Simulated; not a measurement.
## Counterpoise correction, worked out

The pair of CO (SMILES [C-]#[O+], atoms 1–2) and N$_{2}$ (SMILES N#N, atoms 3–4), both closed shells, in one local arrangement (a lower one may exist), relaxed at PBE0-D4/def2-TZVP:

| atom | x (Å) | y (Å) | z (Å) |
| --- | --- | --- | --- |
| C1 | 0.3507 | -0.4152 | -2.2323 |
| O2 | -0.2882 | 0.2596 | -1.6009 |
| N3 | 0.3338 | -0.2453 | 1.6736 |
| N4 | -0.3963 | 0.4010 | 2.1594 |

Program: an electronic-structure code. Basis: def2-TZVPPD. Cores are frozen in the correlated methods.

CCSD(T) total energies in eV:

| system | geometry | basis functions | energy |
| --- | --- | --- | --- |
| pair | pair | all | -6055.60915 |
| CO | as in the pair | all (partner as ghosts) | -3079.25060 |
| N$_{2}$ | as in the pair | all (partner as ghosts) | -2976.34795 |
| CO | as in the pair | its own | -3079.24804 |
| N$_{2}$ | as in the pair | its own | -2976.34367 |
| CO | free (PBE0-D4 minimum) | its own | -3079.24784 |
| N$_{2}$ | free (PBE0-D4 minimum) | its own | -2976.34367 |

**Question.** Work out the interaction energy with and without the counterpoise correction, the superposition error, and the binding energy from the relaxed fragments.

**Answer.** Without correction: -6055.60915 − (-3079.24804) − (-2976.34367) = -0.01744 eV.
With correction (each fragment in the whole basis): -6055.60915 − (-3079.25060) − (-2976.34795) = -0.01060 eV = -0.24 kcal/mol.
The superposition error is the difference, 0.00684 eV: each fragment borrows its partner's functions.
Deformation from the free shapes: -0.00020 eV for CO and 0.00000 eV for N$_{2}$ (a small negative value is possible, since the free shapes are minima of another method).
Binding energy from relaxed fragments: -0.01060 + (-0.00020) + 0.00000 = -0.01080 eV = -0.25 kcal/mol (electronic, without zero-point energy; negative means bound). For comparison, the corrected interaction energy by CCSD(T) at an estimated basis limit (MP2 extrapolated from triple and quadruple zeta, plus CCSD(T) − MP2 in triple zeta) is -0.012 eV.

The T1 diagnostic stays at or below 0.019.

For scale, one of the runs: CCSD(T)/def2-TZVPPD, 151 basis functions, launched by `dft run in.yaml --threads 2 --pin off --events-out ev --progress --plain --max-ram 5222MiB`. The run took 8 s on 2 CPU threads (shared host), with 1.2 GiB of host memory at its peak.
